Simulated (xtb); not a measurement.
xtb input:

```bash
xtb mol.xyz --gfn 2 --sp --chrg 0 --uhf 1
```
mol.xyz:
```
8

C      1.18117604    -0.36779598     0.01854416
C     -0.00115998     0.51798809    -0.05691682
O     -1.20555268    -0.12470547     0.10015001
H     -1.92525557     0.50464161    -0.01377086
H     -0.00116302     1.40815434    -0.67836497
H      2.09806429     0.22204659    -0.00681776
H      1.17235960    -0.95240933     0.94267001
H      1.22031985    -1.08594199    -0.81468055
```

**Question.** What final total energy does it print?

**Answer.** -10.80844 Eh (GFN2-xTB).
